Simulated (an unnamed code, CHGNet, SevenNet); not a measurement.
# HgI2 (P4₂/nmc, No. 137): equilibrium lattice constant a by level of theory

The table holds no measured value.

| level (code) | value (Å) |
|---|---|
| CHGNet 0.3.0 | 4.516 |
| SevenNet-0 | 4.543 |
| SevenNet-l3i5 | 4.496 |
| LDA (unnamed code) | 4.340 |
| PBE (unnamed code) | 4.512 |
| PBEsol (unnamed code) | 4.398 |
| r²SCAN (unnamed code) | 4.450 |

Density-functional levels without +SOC have no spin–orbit coupling. CHGNet 0.3.0, SevenNet-l3i5: the cell is long along c, as PBE's is. CHGNet 0.3.0, SevenNet-0, SevenNet-l3i5, PBE: the relaxation could not lower the start's symmetry, so the cell can be a saddle point above a distorted one. PBE: the cell's volume is over a tenth larger than the published one, mostly through a longer c: the crystal is layered, and PBE without a dispersion correction misses the dispersion attraction between the layers. Cutoffs differ between the levels. The unnamed code's density-functional and Hartree–Fock values are scalar-relativistic unless marked +SOC, with PAW data made under PBE.

Machine-learned potentials (CHGNet 0.3.0, SevenNet-0, SevenNet-l3i5) are trained on DFT data: a solid inside that data is no test of them.

The unnamed code is a program for electronic structure.
